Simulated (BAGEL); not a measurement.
# C2H3Cl2 (SMILES Cl[CH]CCl) at UHF/3-21G (density fitting with qzvpp-jkfit)

What is the energy change on altering one bond length of C2H3Cl2 at UHF/3-21G (density fitting with qzvpp-jkfit)? 

Program for the calculation: BAGEL 1.2.2.

4 further runs of the same task are left out: 2 that didn't finish, 2 set aside as unsound or not needed. Runs told in other sessions of the task aren't counted.

## (1) The molecule

C2H3Cl2 has 7 atoms, charge 0, and is taken as a doublet. As SMILES, `Cl[CH]CCl`. Geometry: relaxed at GFN2-xTB. This is one conformer, not always the lowest.

Bond lengths: Cl1–C2 1.688 Å, C2–C3 1.436 Å, C3–Cl4 1.889 Å, C2–H5 1.077 Å, C3–H6 1.086 Å, C3–H7 1.086 Å. Angles: Cl1–C2–C3 120.4°, C2–C3–Cl4 110.5°, Cl1–C2–H5 115.7°, C3–C2–H5 121.9°, C2–C3–H6 112.9°, C2–C3–H7 114.0°, Cl4–C3–H6 102.8°, Cl4–C3–H7 103.1°, H6–C3–H7 112.4°.

## (2) The energy at UHF/3-21G (density fitting with qzvpp-jkfit)

hf.json

```json
{ "bagel" : [

{
  "title" : "molecule",
  "basis" : "3-21g",
  "df_basis" : "qzvpp-jkfit",
  "angstrom" : true,
  "geometry" : [
    { "atom" : "Cl", "xyz" : [   -2.096700,    0.342060,    0.487310 ] },
    { "atom" : "C", "xyz" : [   -0.591680,    0.571500,   -0.242590 ] },
    { "atom" : "C", "xyz" : [    0.566540,   -0.121890,    0.248530 ] },
    { "atom" : "Cl", "xyz" : [    0.702470,   -1.830270,   -0.545720 ] },
    { "atom" : "H", "xyz" : [   -0.609880,    1.031300,   -1.216290 ] },
    { "atom" : "H", "xyz" : [    1.499090,    0.353120,   -0.042090 ] },
    { "atom" : "H", "xyz" : [    0.530150,   -0.345810,    1.310850 ] }
  ]
},
{ "title" : "uhf", "nopen" : 1 },
{ "title" : "print", "file" : "orbitals.molden", "orbitals" : true }

]}
```

On the command line:

```
BAGEL_NUM_THREADS=1 BAGEL hf.json > hf.out
```

The program printed:

```text
* using 1 threads per process

  ===============================================================
  ===============================================================

  *** Geometry ***

  { "atom" : "Cl", "xyz" : [     -3.962189,      0.646400,      0.920882 ] },
  { "atom" : "C", "xyz" : [     -1.118113,      1.079978,     -0.458429 ] },
  { "atom" : "C", "xyz" : [      1.070605,     -0.230339,      0.469654 ] },
  { "atom" : "Cl", "xyz" : [      1.327476,     -3.458709,     -1.031261 ] },
  { "atom" : "H", "xyz" : [     -1.152506,      1.948875,     -2.298455 ] },
  { "atom" : "H", "xyz" : [      2.832870,      0.667300,     -0.079539 ] },
  { "atom" : "H", "xyz" : [      1.001838,     -0.653486,      2.477147 ] },

  Number of auxiliary basis functions:      460

  Since a DF basis is specified, we compute 2- and 3-index integrals:
    o Being stored without compression. Storage requirement is 0.009 GB

  Number of basis functions:       50
  Number of electrons      :       49

    * METHOD: MOLECULE                             0.13

  *** Open-shell HF ***

  === Nuclear Repulsion ===
   188.5076938628

      * DIIS with orbital gradients will be used.

  === UHF iteration (3-21g) ===
      0       -991.51121060          0.02277299           0.06
      1       -991.57139233          0.01095057           0.06
      2       -991.58289172          0.00472805           0.06
      3       -991.58608352          0.00146748           0.06
      4       -991.58730332          0.00044634           0.06
      5       -991.58752979          0.00015552           0.06
      6       -991.58758703          0.00004046           0.06
      7       -991.58759969          0.00002387           0.06
      8       -991.58760652          0.00001241           0.06
      9       -991.58760845          0.00000510           0.06
     10       -991.58760873          0.00000263           0.07
     11       -991.58760879          0.00000151           0.06
     12       -991.58760883          0.00000085           0.06
     13       -991.58760884          0.00000040           0.06
     14       -991.58760884          0.00000017           0.06
     15       -991.58760884          0.00000006           0.06
     16       -991.58760884          0.00000003           0.06
     17       -991.58760884          0.00000002           0.06
     18       -991.58760884          0.00000001           0.06
    * SCF iteration converged.

    * S^2 (UHF) is 0.7782

    * Permanent dipole moment:
           (   -0.451453,    -0.973337,    -0.109379) a.u.

    * METHOD: UHF                                  1.22

    * METHOD: PRINT                                0.01

  ===============================================================
```

It took 1.6 s on 1 thread of Arm Neoverse V2, shared host; peak memory 0.083 GiB.

## (3) The distorted shape, same level

input.json

```json
{ "bagel": [

{
  "title": "molecule",
  "basis": "3-21g",
  "df_basis": "qzvpp-jkfit",
  "angstrom": true,
  "geometry": [
    { "atom": "Cl", "xyz": [   -2.164663,    1.196230,    0.884426 ] },
    { "atom": "C", "xyz": [   -0.659643,    1.425670,    0.154526 ] },
    { "atom": "C", "xyz": [    0.498577,    0.732280,    0.645646 ] },
    { "atom": "Cl", "xyz": [    0.702470,   -1.830270,   -0.545720 ] },
    { "atom": "H", "xyz": [   -0.677843,    1.885470,   -0.819174 ] },
    { "atom": "H", "xyz": [    1.431127,    1.207290,    0.355026 ] },
    { "atom": "H", "xyz": [    0.462187,    0.508360,    1.707966 ] }
  ]
},
{ "title": "uhf", "charge": 0, "nopen": 1 },
{ "title": "print", "file": "orbitals.molden", "orbitals": true }

]}
```

On the command line:

```
BAGEL_NUM_THREADS=1 BAGEL input.json > input.out
```

The program printed:

```text
* using 1 threads per process

  ===============================================================
  ===============================================================

  *** Geometry ***

  { "atom" : "Cl", "xyz" : [     -4.090620,      2.260547,      1.671323 ] },
  { "atom" : "C", "xyz" : [     -1.246545,      2.694126,      0.292012 ] },
  { "atom" : "C", "xyz" : [      0.942174,      1.383809,      1.220094 ] },
  { "atom" : "Cl", "xyz" : [      1.327476,     -3.458709,     -1.031261 ] },
  { "atom" : "H", "xyz" : [     -1.280938,      3.563022,     -1.548015 ] },
  { "atom" : "H", "xyz" : [      2.704438,      2.281447,      0.670902 ] },
  { "atom" : "H", "xyz" : [      0.873407,      0.960661,      3.227588 ] },

  Number of auxiliary basis functions:      460

  Since a DF basis is specified, we compute 2- and 3-index integrals:
    o Being stored without compression. Storage requirement is 0.009 GB

  Number of basis functions:       50
  Number of electrons      :       49

    * METHOD: MOLECULE                             0.13

  *** Open-shell HF ***

  === Nuclear Repulsion ===
   165.0236453985

      * DIIS with orbital gradients will be used.

  === UHF iteration (3-21g) ===
      0       -991.37131017          0.03180986           0.06
      1       -991.45883414          0.02413000           0.06
      2       -991.49975335          0.01533822           0.06
      3       -991.52649693          0.00293074           0.06
      4       -991.53703966          0.00279843           0.06
      5       -991.54606116          0.00225452           0.06
      6       -991.55756876          0.00150035           0.06
      7       -991.55736725          0.00109264           0.06
      8       -991.55959228          0.00052323           0.06
      9       -991.56155209          0.00053798           0.06
     10       -991.56300993          0.00015355           0.06
     11       -991.56300490          0.00010758           0.07
     12       -991.56302601          0.00004961           0.06
     13       -991.56302918          0.00004418           0.06
     14       -991.56303256          0.00003827           0.06
     15       -991.56303638          0.00003237           0.06
     16       -991.56304045          0.00002265           0.06
     17       -991.56304289          0.00001574           0.06
     18       -991.56304473          0.00000596           0.06
     19       -991.56304485          0.00000268           0.06
     20       -991.56304487          0.00000138           0.06
     21       -991.56304488          0.00000050           0.06
     22       -991.56304488          0.00000027           0.06
     23       -991.56304488          0.00000017           0.06
     24       -991.56304488          0.00000013           0.06
     25       -991.56304488          0.00000011           0.06
     26       -991.56304488          0.00000009           0.06
     27       -991.56304488          0.00000007           0.06
     28       -991.56304488          0.00000005           0.06
     29       -991.56304488          0.00000004           0.06
     30       -991.56304488          0.00000003           0.06
     31       -991.56304488          0.00000002           0.06
     32       -991.56304488          0.00000001           0.06
    * SCF iteration converged.

    * S^2 (UHF) is 1.1926

    * Permanent dipole moment:
           (   -0.521421,    -0.545321,     0.101706) a.u.

    * METHOD: UHF                                  2.00

    * METHOD: PRINT                                0.01

  ===============================================================
```

It took 2.4 s on 1 thread of Arm Neoverse V2, shared host; peak memory 0.083 GiB.

## (4) Results

At UHF/3-21G (density fitting with qzvpp-jkfit):

| quantity | value |
| --- | --- |
| first shape: total energy | -991.58761 Eh |
| first shape: dipole moment | 2.74 D |
| first shape: ⟨S²⟩ | 0.778 |
| distorted shape: total energy | -991.56304 Eh |
| distorted shape: dipole moment | 1.94 D |
| distorted shape: ⟨S²⟩ | 1.193 |
| energy change with the C3–Cl4 bond stretched from 1.889 to 2.833 Å | 0.668 eV |

**Reading.** With the C3–Cl4 bond stretched from 1.889 to 2.833 Å the energy rises by 0.67 eV (64.5 kJ/mol). The first shape isn't relaxed at this level, so the change isn't measured from a minimum. ⟨S²⟩ (distorted shape) is 1.19 where a pure doublet has 0.75: the reference is spin-contaminated.
